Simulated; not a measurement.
Isolated molecules relaxed with PBE0-D4/def2-TZVP; ΔE leaves out vibrations. CBS: MP2 limit from def2 TZ/QZ plus the TZ coupled-cluster correction, frozen cores. This one scheme is used for every species. One conformer a species, not always the lowest.

Consider the substitution at a C–C bond: `C=CC(=C)C` + `C#CO` → `C#COC=C` + `C=CC`.

`C=CC(=C)C`:

Z-matrix (Å, degrees):
```
C
C 1 1.496
H 1 1.094 2 111.0
H 1 1.090 2 111.0 3 -120.6
H 1 1.094 2 111.0 3 118.9
C 2 1.459 1 118.6 3 -59.4
C 2 1.336 1 121.8 3 120.6
C 6 1.332 2 125.6 1 -0.0
H 6 1.087 2 115.4 1 -180.0
H 7 1.084 2 121.7 1 0.0
H 7 1.084 2 121.2 1 -180.0
H 8 1.083 6 121.1 2 -180.0
H 8 1.084 6 122.1 2 0.0
```

`C#CO`:

```xyz
5

C    -0.038    1.111   -0.042
C    -0.044   -0.082   -0.148
O    -0.074   -1.369   -0.336
H    -0.031    2.169    0.058
H     0.188   -1.830    0.469
```

`C#COC=C`:

```xyz
9

C     0.906   -1.887   -0.846
C     0.737   -1.131    0.067
O     0.587   -0.346    1.086
C    -0.185    0.792    0.929
C    -0.794    1.159   -0.181
H     1.062   -2.566   -1.649
H    -0.209    1.332    1.865
H    -1.372    2.072   -0.183
H    -0.732    0.573   -1.089
```

`C=CC`:

Z-matrix (Å, degrees):
```
C
C 1 1.490
H 1 1.095 2 111.0
H 1 1.095 2 111.0 3 118.3
H 1 1.092 2 111.5 3 -120.8
C 2 1.325 1 125.1 3 120.8
H 2 1.088 1 116.2 3 -59.2
H 6 1.084 2 121.6 1 -180.0
H 6 1.086 2 121.4 1 0.0
```

```csv
species,MP2/def2-QZVPP energy (Eh)
`C=CC(=C)C`,-194.91958
`C#CO`,-152.31941
`C#COC=C`,-229.55073
`C=CC`,-117.66511
```

Problem. Work out ΔE.

Solution. ΔE = (-229.55073) + (-117.66511) − (-194.91958) − (-152.31941) = 0.02315 Eh = +60.8 kJ/mol. CCSD(T)/CBS gives +56.1 kJ/mol.

Largest T1 diagnostic among the species: 0.013.

From PBE to PBE0 (25 % exact exchange), in def2-TZVPP and without D4, ΔE moves by +3.2 kJ/mol. In def2-TZVPP, CCSD(T) changes the Hartree–Fock value by +9.3 kJ/mol (the triples alone add +1.3 kJ/mol) and MP2 changes it by +14.6 kJ/mol.

Wall-clock times of runs on species here (5 to 13 atoms): PBE0-D4/def2-TZVPP single point (4 runs), 0.45 to 2.7 s each on 2 to 4 threads; PBE0-D4/def2-TZVP relaxation (4 runs), 3.5 to 36 s each on 2 to 4 threads; MP2/def2-QZVPP single point (3 runs), 7.5 to 30 s each on 2 to 4 threads; CCSD(T)/def2-QZVPP single point, 33 s on 4 threads; PBE0-D4/def2-TZVP vibrational analysis (3 runs), 10 s to 2.7 min each on 2 to 4 threads; CCSD(T)/def2-TZVPP single point (4 runs), 2.7 s to 2.9 min each on 2 to 4 threads. They ran on Arm Neoverse V1 or Arm Neoverse V2 (where recorded). Some hosts were shared with other jobs. The program was a development build.
